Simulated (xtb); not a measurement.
# C2H2N2S (1,3,4-Thiadiazole) at GFN1-xTB

We compute energy and forces of C2H2N2S (1,3,4-Thiadiazole). 

Program for the calculation: xtb 6.7.1 later snapshot.

14 further runs of the same task are left out: 14 set aside as unsound or not needed.

## 1. The structure to begin with

The species is C2H2N2S (7 atoms), meant as a singlet with charge 0. SMILES: `c1nncs1`. The C4–H7 distance was set to 1.405 Å, away from the relaxed value.

Bond lengths: C1–N2 1.295 Å, N2–N3 1.351 Å, N3–C4 1.295 Å, C1–S5 1.712 Å, C4–S5 1.712 Å, C1–H6 1.081 Å. Angles: C1–N2–N3 112.6°, N2–C1–S5 114.2°, N2–N3–C4 112.6°, N3–C4–S5 114.2°, C1–S5–C4 86.4°, N2–C1–H6 123.1°, S5–C1–H6 122.6°. A long bond or contact: C4–H7 1.405 Å.

## 2. Energy and gradient at GFN1-xTB

Input file .CHRG:

```
0
```

Input file .UHF:

```
0
```

Input file coord:

```
$coord angs
    -0.6388650     0.8342590     1.0592430  C
    -1.4505050     0.0291590     0.4511130  N
    -0.8343850    -0.7077710    -0.4995670  N
     0.4302050    -0.4444110    -0.5903470  C
     0.9787950     0.7522690     0.5043730  S
    -0.9510050     1.5022190     1.8495430  H
     1.2837800    -1.0823500    -1.5061800  H
$end
```

On the command line:

```bash
$ xtb coord --grad --gfn 1 > xtb.out 2> xtb.err
```

What it wrote:

```text
* xtb version 6.7.1
[...]
          :  # basis functions                  30          :
[...]
          :  # electrons                        26          :
[...]
          :  Hamiltonian                  GFN1-xTB          :
[...]
          :  net charge                          0          :
          :  unpaired electrons                  0          :
[...]
   *** convergence criteria satisfied after 10 iterations ***
[...]
         ::                     SUMMARY                     ::
         :::::::::::::::::::::::::::::::::::::::::::::::::::::
         :: total energy             -15.297499552685 Eh    ::
         :: gradient norm              0.122859573321 Eh/a0 ::
         :: HOMO-LUMO gap              3.980929395078 eV    ::
         ::.................................................::
         :: SCC energy               -15.421324412334 Eh    ::
         :: -> electrostatic           0.020708891636 Eh    ::
         :: repulsion energy           0.126443907233 Eh    ::
         :: dispersion energy         -0.002619047583 Eh    ::
         :: halogen bond corr.         0.000000000000 Eh    ::
         :: add. restraining           0.000000000000 Eh    ::
         :: total charge              -0.000000000000 e     ::
         :::::::::::::::::::::::::::::::::::::::::::::::::::::
[...]
        13        2.0000           -0.4335092             -11.7964 (HOMO)
        14                         -0.2872128              -7.8155 (LUMO)
[...]
     #   Z sym  total        # sym  WBO       # sym  WBO       # sym  WBO
 ---------------------------------------------------------------------------
     1   6      3.951 --     2      1.682     5      1.163     6      0.973
     2   7      3.059 --     1      1.682     3      1.182     5      0.123
     3   7      3.048 --     4      1.689     2      1.182     5      0.121
     4   6      3.931 --     3      1.689     5      1.166     7      0.946
     5  16      2.591 --     4      1.166     1      1.163     2      0.123
                             3      0.121
     6   1      1.012 --     1      0.973
     7   1      1.004 --     4      0.946
 ---------------------------------------------------------------------------
[...]
          | TOTAL ENERGY              -15.297499552685 Eh   |
          | GRADIENT NORM               0.122859573321 Eh/α |
          | HOMO-LUMO GAP               3.980929395078 eV   |
           -------------------------------------------------
[...]
```

Standard error:

```text
normal termination of xtb
```

Wall time 0.03 s (1 thread of Arm Neoverse N1, shared host).

## 3. What came out

At GFN1-xTB:

| quantity | value |
| --- | --- |
| total energy | -15.29750 Eh |
| dipole moment | 3.74 D |
| HOMO energy | -11.80 eV |
| LUMO energy | -7.82 eV |
| HOMO–LUMO gap | 3.98 eV |
| dispersion energy | -6.88 kJ/mol |
| largest force on an atom | 4.889 eV/Å |
